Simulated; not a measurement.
System: SnS (Pnma, No. 62). Method: r²SCAN-D4 (PAW).

From the output:

```
Crystal: 8 atoms, lattice volume = 204.490 Å³
Basis set: ecut = 560 eV, 6163 PW (Γ), exchange–correlation on 96×108×270 points (27 copies of the dense FFT grid, shifted against one another)
Bands: 48, of which v1, the nominal top of the filled ones, is band 40 counted from 1 (39 counted from 0)
Symmetry: 8 space group operations
Space group: Pnma (ITA 62), of the structure as read, at distance tolerance 5.9e-5 Å
k-points: 75 of 256
Functional: x = r2scan, c = r2scan; τ floored in thin density (d = 2e-4 eV/Å³)
SCF iter   1: F=—  HF=-27782.764915 eV  |F-HF|=—  |Δ(HF+E_count)|=         —  Δρ=5.84e-3  dr2=6.98e-2  dr2_τ=1.96e-2
SCF iter   2: F=—  HF=-27782.810954 eV  |F-HF|=—  |Δ(HF+E_count)|=   4.60e-2  Δρ=2.74e-3  dr2=1.25e-2  dr2_τ=6.14e-4
  ...
SCF iter   8: F=—  HF=-27782.812487 eV  |F-HF|=—  |Δ(HF+E_count)|=   6.13e-9  Δρ=5.83e-7  dr2=1.11e-9  dr2_τ=3.18e-11
SCF iter   9: F=-27782.812487 eV  HF=-27782.812487 eV  |F-HF|=5.82e-11  |Δ(HF+E_count)|=  2.04e-10  Δρ=1.77e-7  dr2=9.47e-11  dr2_τ=4.53e-12
SCF 1 converged in 9 iterations: F = -27782.812487 eV  dr2 = 9.47e-11
SCF converged after 9 iterations
Free energy (F): -27782.812487 eV
Internal energy: -27782.812487 eV  (E = F + TS)
E sigma→0 (E₀):  -27782.812487 eV
Fermi energy:    7.984267 eV
--- Forces (eV/Å), atoms counted from 1 ---
  atom   1  Sn     0.00000000    -0.00018362    -0.00060872
  atom   2  Sn     0.00000000     0.00018362    -0.00060872
  atom   3  Sn     0.00000000     0.00018362     0.00060872
  atom   4  Sn     0.00000000    -0.00018362     0.00060872
  atom   5  S      0.00000000    -0.00033843     0.00000116
  atom   6  S      0.00000000     0.00033843     0.00000116
  atom   7  S      0.00000000     0.00033843    -0.00000116
  atom   8  S      0.00000000    -0.00033843    -0.00000116
--- Stress (GPa, compression-positive) ---
       -0.001730      -0.000000       0.000000
       -0.000000       0.003975       0.000000
        0.000000       0.000000       0.001745
  P = ⅓ Tr σ = 0.0013 GPa (0.013 kbar)
```

Write an input file that could have produced this run (the log leaves some choices open).

Several could match; the one computed here: 
Input:
```yaml
crystal:
  lattice:
    - [3.958318915, 0.0, 0.0]
    - [0.0, 4.5290698335, 0.0]
    - [0.0, 0.0, 11.406476067]
  atoms:
    - { symbol: Sn, position: [0.25, 0.3606727413, 0.6225127369] }
    - { symbol: Sn, position: [0.25, 0.1393272587, 0.1225127369] }
    - { symbol: Sn, position: [0.75, 0.6393272587, 0.3774872631] }
    - { symbol: Sn, position: [0.75, 0.8606727413, 0.8774872631] }
    - { symbol: S, position: [0.25, 0.0180873826, 0.3480586547] }
    - { symbol: S, position: [0.25, 0.4819126174, 0.8480586547] }
    - { symbol: S, position: [0.75, 0.9819126174, 0.6519413453] }
    - { symbol: S, position: [0.75, 0.5180873826, 0.1519413453] }
basis:
  ecutwfc: 560
  ecutrho_ratio: 4
  xc_grid: 3
kpoints:
  mp_grid: { grid: [8, 8, 4] }
  band_path:
    path:
      - [0.0, 0.0, 0.0]
      - [0.0, 0.0, 0.25]
      - [0.0, 0.0, 0.5]
      - [0.071429, 0.0, 0.5]
      - [0.142857, 0.0, 0.5]
      - [0.214286, 0.0, 0.5]
      - [0.285714, 0.0, 0.5]
      - [0.357143, 0.0, 0.5]
      - [0.428571, 0.0, 0.5]
      - [0.5, 0.0, 0.5]
      - [0.5, 0.0, 0.25]
      - [0.5, 0.0, 0.0]
      - [0.428571, 0.0, 0.0]
      - [0.357143, 0.0, 0.0]
      - [0.285714, 0.0, 0.0]
      - [0.214286, 0.0, 0.0]
      - [0.142857, 0.0, 0.0]
      - [0.071429, 0.0, 0.0]
      - [0.0, 0.083333, 0.0]
      - [0.0, 0.166667, 0.0]
      - [0.0, 0.25, 0.0]
      - [0.0, 0.333333, 0.0]
      - [0.0, 0.416667, 0.0]
      - [0.0, 0.5, 0.0]
      - [0.0, 0.5, 0.25]
      - [0.0, 0.5, 0.5]
      - [0.071429, 0.5, 0.5]
      - [0.142857, 0.5, 0.5]
      - [0.214286, 0.5, 0.5]
      - [0.285714, 0.5, 0.5]
      - [0.357143, 0.5, 0.5]
      - [0.428571, 0.5, 0.5]
      - [0.5, 0.5, 0.5]
      - [0.5, 0.5, 0.25]
      - [0.5, 0.5, 0.0]
      - [0.428571, 0.5, 0.0]
      - [0.357143, 0.5, 0.0]
      - [0.285714, 0.5, 0.0]
      - [0.214286, 0.5, 0.0]
      - [0.142857, 0.5, 0.0]
      - [0.071429, 0.5, 0.0]
      - [0.0, 0.083333, 0.5]
      - [0.0, 0.166667, 0.5]
      - [0.0, 0.25, 0.5]
      - [0.0, 0.333333, 0.5]
      - [0.0, 0.416667, 0.5]
      - [0.5, 0.083333, 0.0]
      - [0.5, 0.166667, 0.0]
      - [0.5, 0.25, 0.0]
      - [0.5, 0.333333, 0.0]
      - [0.5, 0.416667, 0.0]
      - [0.5, 0.083333, 0.5]
      - [0.5, 0.166667, 0.5]
      - [0.5, 0.25, 0.5]
      - [0.5, 0.333333, 0.5]
      - [0.5, 0.416667, 0.5]
    npoints: 1
hamiltonian:
  xc: r2scan
  dispersion: d4
  pseudopotentials: { kind: paw }
scf:
  occupations: { method: fermi_dirac, width: 0.01 }
  convergence: { dr2_threshold: 0.0000000008 }
output:
  forces: true
  stress: true
  eigenvalues: true
  write_bands: true
```

The PAW data were made under PBE.

Note: the volume lies 5 % above that of the published cell.

The result took about 3 core-minutes (a rough figure).

The program is a first-principles code.
